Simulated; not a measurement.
**One shape, several levels: triplet [P2H3]−**

Aim: a comparison of 6 runs (U-revPBE/STO-3G, UHSE06/STO-3G, USVWN5/STO-3G, RPA@PBE/STO-3G, UMP2/STO-3G, FCI/STO-3G) of triplet [P2H3]−. 

Program for the calculation: unnamed code.

1 further run of the same task is left out (it didn't finish).

## (1) The molecule

The species is [P2H3]− (5 atoms), meant as a triplet with charge -1. As SMILES of the parent species, `[PH-]P`. The shape is that of a GFN2-xTB optimisation. This is one conformer, not always the lowest. That shape belongs to the parent species and isn't relaxed for this state.

Bond lengths: P1–P2 2.086 Å, P1–H3 1.369 Å, P2–H4 1.401 Å, P2–H5 1.400 Å. Angles: P1–P2–H4 101.9°, P1–P2–H5 101.8°, P2–P1–H3 90.4°, H4–P2–H5 88.6°.

## (2) The energy at U-revPBE/STO-3G (run 1)

File input.yaml:

```yaml
crystal:
  periodic: [false, false, false]
  atoms:
    - {symbol: P, position_ang: [0.790170, -1.109400, 0.143810]}
    - {symbol: P, position_ang: [-0.477530, 0.546260, 0.076070]}
    - {symbol: H, position_ang: [0.279530, -1.462550, 1.364400]}
    - {symbol: H, position_ang: [-0.983870, 0.470170, -1.228180]}
    - {symbol: H, position_ang: [0.391690, 1.555520, -0.356110]}
basis:
  gaussian: {orbitals: STO-3G}
total_charge: -1
magnetization: {spin_polarized: true, initial_magnetization: 2}
hamiltonian: {xc: {name: revPBE}}
accuracy: high
```

Started as:

```bash
$ dft run input.yaml --threads 1 --pin off --max-ram 2610MiB --events-out events.jsonl --progress --plain --runs-dir runs
```

The program printed:

```text
Warning: RAYON_NUM_THREADS=1 ignored (pool sized by the plan → 1); use --threads N
Functional definition: revPBE
  name "revPBE"
  parameter kappa = 1.245
  parameter beta = 0.06672455060314922
  exchange = pbe_x(kappa = kappa, mu = beta*pi^2/3)
  correlation = pbe_c(beta = beta)
371 factors; integrals over basis functions are off by at most 3.4e-9 eV
mean field evaluation 1: about -18399.3990 eV, gradient 1.0e1 eV
mean field evaluation 2: about -18399.3927 eV, gradient 1.1e1 eV
mean field evaluation 4: about -18400.4513 eV, gradient 8.0e-1 eV
mean field evaluation 8: about -18400.4436 eV, gradient 1.1e-2 eV
mean field evaluation 16: about -18400.4436 eV, gradient 9.8e-5 eV
mean field evaluation 32: about -18400.3971 eV, gradient 5.4e-1 eV
mean field -18400.44356244 eV, -676.2038286510 hartree, gradient 8.3e-9 eV, S^2 2.001373; 3 other end points of the search recorded, 0 dependent functions left out
reference -18400.44356455 eV, -676.2038287287 hartree; 18, 16 occupied and 3, 5 virtual orbitals, 371 factors
Total energy: -18400.44356455 eV, -676.2038287287 hartree
```

Run time: 1.6 s. Hardware: 1 thread of Intel Xeon 6975P-C (Granite Rapids), shared host; peak memory 0.15 GiB.

## (3) The energy at UHSE06/STO-3G (run 2)

File molecule.yaml:

```yaml
crystal:
  periodic: [false, false, false]
  atoms:
    - {symbol: P, position_ang: [0.790170, -1.109400, 0.143810]}
    - {symbol: P, position_ang: [-0.477530, 0.546260, 0.076070]}
    - {symbol: H, position_ang: [0.279530, -1.462550, 1.364400]}
    - {symbol: H, position_ang: [-0.983870, 0.470170, -1.228180]}
    - {symbol: H, position_ang: [0.391690, 1.555520, -0.356110]}
basis:
  gaussian:
    orbitals: STO-3G
total_charge: -1
magnetization:
  spin_polarized: true
  initial_magnetization: 2
hamiltonian:
  xc: hse06
accuracy: high
```

Started as:

```bash
$ dft run molecule.yaml --threads 1 --pin off --max-ram 2610MiB --events-out events.jsonl --progress --plain --runs-dir runs
```

The program printed:

```text
Warning: RAYON_NUM_THREADS=1 ignored (pool sized by the plan → 1); use --threads N
Functional definition: HSE06
  name "HSE06"
  parameter a = 0.25
  parameter omega = 0.11/bohr
  exchange = pbe_x - a*pbe_x_sr(omega) + a*exact_x_sr(omega)
  correlation = pbe_c
371 factors; integrals over basis functions are off by at most 3.4e-9 eV
57 factors; integrals over basis functions are off by at most 1.5e-9 eV
mean field evaluation 1: about -18396.2591 eV, gradient 7.5e0 eV
mean field evaluation 2: about -18396.7192 eV, gradient 5.7e0 eV
mean field evaluation 4: about -18397.0201 eV, gradient 2.6e-1 eV
mean field evaluation 8: about -18397.0302 eV, gradient 1.4e-2 eV
mean field evaluation 16: about -18397.0302 eV, gradient 4.9e-6 eV
mean field -18397.03022458 eV, -676.0783907983 hartree, gradient 2.7e-8 eV, S^2 2.002465; 3 other end points of the search recorded, 0 dependent functions left out
reference -18397.03022628 eV, -676.0783908608 hartree; 18, 16 occupied and 3, 5 virtual orbitals, 371 factors
Total energy: -18397.03022628 eV, -676.0783908608 hartree
```

It took 1.4 s on 1 thread of Intel Xeon 6975P-C (Granite Rapids), shared host; peak memory 0.14 GiB.

Runs 3 to 5 aren't shown in full; the table further down has their settings and results.

## (4) The energy at FCI/STO-3G (run 6)

File run.yaml:

```yaml
crystal:
  periodic: [false, false, false]
  atoms:
    - {symbol: P, position_ang: [0.790170, -1.109400, 0.143810]}
    - {symbol: P, position_ang: [-0.477530, 0.546260, 0.076070]}
    - {symbol: H, position_ang: [0.279530, -1.462550, 1.364400]}
    - {symbol: H, position_ang: [-0.983870, 0.470170, -1.228180]}
    - {symbol: H, position_ang: [0.391690, 1.555520, -0.356110]}
basis:
  gaussian:
    orbitals: STO-3G
total_charge: -1
correlation:
  method: fci
  frozen_orbitals: {H: 0, P: 5}
magnetization:
  spin_polarized: true
  initial_magnetization: 2
accuracy: high
```

Started as:

```bash
$ dft run run.yaml --threads 1 --pin off --max-ram 2610MiB --events-out events.jsonl --progress --plain --runs-dir runs
```

The program printed:

```text
Warning: RAYON_NUM_THREADS=1 ignored (pool sized by the plan → 1); use --threads N
Functional definition: HF
  name "HF"
  exchange = exact_x
  correlation = 0
371 factors; integrals over basis functions are off by at most 3.4e-9 eV
mean field evaluation 1: about -18370.2529 eV, gradient 6.0e0 eV
mean field evaluation 2: about -18370.3427 eV, gradient 6.0e0 eV
mean field evaluation 4: about -18371.0923 eV, gradient 1.2e0 eV
mean field evaluation 8: about -18371.1814 eV, gradient 5.1e-4 eV
mean field -18371.18081724 eV, -675.1284425999 hartree, gradient 1.5e-8 eV, S^2 2.009754; 0 other end points of the search recorded, 0 dependent functions left out
mean field evaluation 16: about -18371.0102 eV, gradient 3.1e-1 eV
10 core orbitals not correlated: weight in the atoms' cores, before any rotation towards them, 1.000 or more for the frozen orbitals, at most 0.000 for the correlated occupied ones
reference -18371.10367640 eV, -675.1256077264 hartree; 8, 6 occupied and 3, 5 virtual orbitals, 371 factors
state -18372.92069103 eV, -675.1923817823 hartree
Total energy: -18372.92069103 eV, -675.1923817823 hartree
```

Run time: 3.3 s. Hardware: 1 thread of Intel Xeon 6975P-C (Granite Rapids), shared host.

## (5) The series

| run | level | frozen core orbitals | energy (Eh) | ⟨S²⟩ | wall time |
| --- | --- | --- | --- | --- | --- |
| 1 | U-revPBE/STO-3G | – | -676.203829 | 2.001 | 1.6 s |
| 2 | UHSE06/STO-3G | – | -676.078391 | 2.002 | 1.4 s |
| 3 | USVWN5/STO-3G | – | -673.712532 | 2.001 | 1 s |
| 4 | RPA@PBE/STO-3G | 10 | -675.241146 | 2.001 | 2.2 s |
| 5 | UMP2/STO-3G | 10 | -675.171065 | 2.010 | 0.12 s |
| 6 | FCI/STO-3G | 10 | -675.192382 | – | 3.3 s |

## (6) What came out

```
                                           quantity          value
                                run 6: total energy  -675.19238 Eh
run 6: correlation energy (10 core orbitals frozen)      -66.8 mEh
```

In words: Against full CI in this basis: UMP2 +21.3 mEh. Totals of different functionals can't be ranked against each other. In runs 1, 2, 3, 4, 5, 6 the basis is minimal, so the values are rough. All runs together took 9.7 s, the longest 3.3 s.
